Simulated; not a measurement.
Results of PBE (PAW) for hcp Cd.

Run with plane-wave cutoff 500 eV, 18×10×1 k mesh (along the axes of the cell as run), Fermi–Dirac smearing 0.1 eV, scalar-relativistic PAW data made under PBE.

Q: Estimate the surface energy of the (10-10) face and work function of the (10-10) face that the calculation returns.

A: 
* **surface energy of the (10-10) face**: 0.32 J/m²
* **work function of the (10-10) face**: 3.95 eV

The slab of 10 atoms is relaxed and unreconstructed.

It cost about 40 core-minutes (a rough figure) of CPU time.
